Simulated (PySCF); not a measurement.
Unknown compound

The spectra below were simulated for a compound C₄H₇NO.

¹H NMR (600 MHz, computed): δ 3.98 (m, 2H), 3.78 (m, 2H), 1.85 (t, J = 2.1 Hz, 3H).

¹³C{¹H} NMR (computed): δ 169.6 (C), 68.2 (CH2), 57.5 (CH2), 15.4 (CH3).

- PBE0-D3(BJ)/def2-SVP structure
- B3LYP/pcJ-1 coupling constants (spin–dipole term only in couplings to heteroatoms)
- NMR shieldings at PBE0/pcSseg-1/GIAO
- code: PySCF
- fast rotation and ring inversion assumed for equivalent nuclei, gas phase, one computed conformer, non-relativistic Hamiltonian

Scale: TMS for ¹H, ¹³C (reference shieldings calculated alike).

Choose the structure that fits.
A. NC(=O)C1CC1
B. CC1=NCCO1
C. C=CC(=O)NC

## Answers

B. 

1. Rings plus π bonds: 2 (1 ring in the answer).
2. 4 carbon signals for 4 carbons: no two carbons are equivalent.
3. Carbon types of the structure: 1 × C, 2 × CH2, 1 × CH3, which accounts for all hydrogens.
4. δC 169.6: C=N carbon.
5. δC 68.2: sp3 CH2 bonded to O; the inductive effect lowers its shielding.
6. δC 57.5: sp3 CH2 bonded to N; deshielded by the electronegative neighbour.
7. δC 15.4: methyl carbon; aliphatic region, no heteroatom directly attached.
8. δH 3.78: hydrogen on an sp3 CH2 bonded to N; its carbon carries N, hence the downfield position.

The others: C=CC(=O)NC would give 4 signals for carbon-bound and other non-exchanging H, not 3; NC(=O)C1CC1 would give 3 carbon signals, not 4.

Multiplet labels drop couplings under 1 Hz and merge nearly equal ones. Couplings among chemically equivalent protons are left out too, so labels in AA′BB′ or AA′XX′ sets are apparent multiplicities. Unscaled 3J(H,H) at this level run about 10 % above measured values. Shifts are as computed. Against solution values, carbons near 30 ppm lie about +2 ppm off and those near 130 ppm about +5 ppm. Of 1211 compounds with measured shifts, 218 miss one by over three times the rms of a fit or turn the order of signals round; such compounds aren't used in these exercises. 3J across rotatable bonds or in flexible rings reflects this conformer alone.

Wall times with 13 atoms in the input: PBE0/pcSseg-1 NMR shielding (3 runs), 7 to 11 s each; B3LYP/pcJ-1 indirect spin-spin coupling, 28 s. They ran on one thread of AMD EPYC 9R45 or Arm Neoverse V1 (where recorded). The times give a sense of scale, and aren't a controlled comparison. Some hosts were shared, so the times are rough.
